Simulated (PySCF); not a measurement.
Match the calculated data to a structure.

All candidates are C3H5FS.

| technique | computed result |
| --- | --- |
| Polarisability | 59.8 au [CAM-B3LYP/def2-SVPD] |
| UV, strongest line | among the 10 lowest singlet transitions: S2 at 6.01 eV (206 nm, f = 0.147) [TDDFT CAM-B3LYP/def2-SVPD] |
| Triplet | lowest triplet excitation (Tamm–Dancoff): 3.88 eV [TDA CAM-B3LYP/def2-SVPD] |
| Valence photoelectron | vertical ionisation energy: 8.94 eV [ΔSCF CAM-B3LYP/def2-SVPD] |
| NMR, other nuclei | isotropic shieldings of nuclei other than C and H, by class: 388 (1 F), 409 (1 S) ppm [GIAO PBE0/pcSseg-1] |
| UV, first state | lowest singlet excitation: 5.69 eV (218 nm, f = 0.068) [TDDFT CAM-B3LYP/def2-SVPD] |
| Rotational structure | rotational constants A, B, C: 5.480, 3.475, 2.297 GHz [PBE0-D3(BJ)/def2-SVP] |
| 13C NMR | chemical shifts (computed TMS as zero) by class: 142.2 (1 C), 118.1 (1 C), 88.6 (1 C) ppm [GIAO PBE0/pcSseg-1] |
| 1H NMR | chemical shifts (computed TMS as zero) by class: 6.43 (1 H), 5.60 (1 H), 5.55 (2 H), 5.53 (1 H) ppm [GIAO PBE0/pcSseg-1] |

Gas-phase values; electronic properties from PySCF, density fitting. Levels stand in brackets. The structure is a single PBE0-D3(BJ)/def2-SVP conformer in the gas phase; no vibrational or solvent corrections. NMR classes are plain means over equivalent atoms (diastereotopic ones count apart unless rotation or inversion swaps them), as if these changed places fast.

Question: Which candidate is it?
A. `C=CSCF`
B. `C[C@@]1(F)CS1`
C. `F[C@@H]1C[C@@H]1S`
D. `C=C(F)SC`
E. `F[C@@H]1C[C@H]1S`

Answer: A. It is `C=CSCF`. Numbering: `[CH2:1]=[CH:2][S:3][CH2:4][F:5]`. Its formula, C3H5FS, gives 1 degree of unsaturation: 0 rings and 1 π bond in the structure found. 3 carbons fall into 3 classes; from least to most shielded: alkene CH carbon [C2] (142.2 ppm), terminal =CH2 carbon [C1] (118.1 ppm), sp3 C–F carbon [C4] (88.6 ppm). Hydrogen classes from least to most shielded: 1 H on an alkene CH carbon, C2 (6.43 ppm), 1 H on a terminal =CH2 carbon, C1 (5.60 ppm), 2 H on an sp3 C–F carbon, C4 (5.55 ppm), 1 H on a terminal =CH2 carbon, C1 (5.53 ppm). The other shieldings belong to: 388 ppm, alkyl fluorine [F5]; 409 ppm, sulfide sulfur [S3]. The first electron is taken from the HOMO, whose largest Löwdin shares are 0.45 on the sulfide sulfur, 0.23 on the terminal =CH2 carbon, 0.19 on the alkene CH carbon and 0.05 on the sp3 C–F carbon. The optimised geometry has point group C1 and is an asymmetric top.

The others, at the same levels:
- `C=C(F)SC` fails: its computed 13C shifts are 171.7 (1 C), 99.1 (1 C), 17.3 (1 C) ppm, 1H shifts are 5.03 (1 H), 4.87 (1 H), 2.14 (3 H) ppm and lowest singlet excitation is 5.39 eV (230 nm, f = 0.072) (against 5.69 eV).
- `F[C@@H]1C[C@@H]1S` fails: its computed 13C shifts are 70.9 (1 C), 16.5 (1 C), 14.7 (1 C) ppm, 1H shifts are 4.14 (1 H), 2.35 (1 H), 1.68 (1 H), 0.95 (1 H), 0.92 (1 H) ppm and vertical ionisation energy is 9.42 eV (against 8.94 eV).
- `F[C@@H]1C[C@H]1S` fails: its computed 13C shifts are 77.5 (1 C), 15.9 (1 C), 15.1 (1 C) ppm, 1H shifts are 3.99 (1 H), 2.41 (1 H), 2.03 (1 H), 1.24 (1 H), 0.70 (1 H) ppm and vertical ionisation energy is 9.49 eV (against 8.94 eV).
- `C[C@@]1(F)CS1` fails: its computed 13C shifts are 93.4 (1 C), 32.9 (1 C), 27.2 (1 C) ppm, 1H shifts are 2.72 (1 H), 2.18 (1 H), 1.93 (3 H) ppm and lowest singlet excitation is 4.90 eV (253 nm, f = 0.000) (against 5.69 eV).

Each candidate is one conformer, not necessarily the lowest. Dipoles, sizes and rotational constants follow the conformer. The torsions of the flexible species, by atom-mapped SMILES:
- `[CH2:1]=[CH:2][S:3][CH2:4][F:5]`: C1–C2–S3–C4 16°, C2–S3–C4–F5 -73°
- `[CH2:1]=[C:2]([F:3])[S:4][CH3:5]`: C1–C2–S4–C5 -142°
- `[F:1][C@@H:2]1[CH2:3][C@@H:4]1[SH:5]`: H–S5–C4–C3 -133°
- `[F:1][C@@H:2]1[CH2:3][C@H:4]1[SH:5]`: H–S5–C4–C3 146°

Wall-clock times with 10 atoms in the input: PBE0/pcSseg-1 NMR shielding (5 runs), 6.2 to 15 s each; PBE0-D3(BJ)/def2-SVP geometry optimisation, 15 s; TDDFT CAM-B3LYP/def2-SVPD (5 runs), 23 to 41 s each. They ran on one thread (processor not recorded). This isn't a like-for-like benchmark.
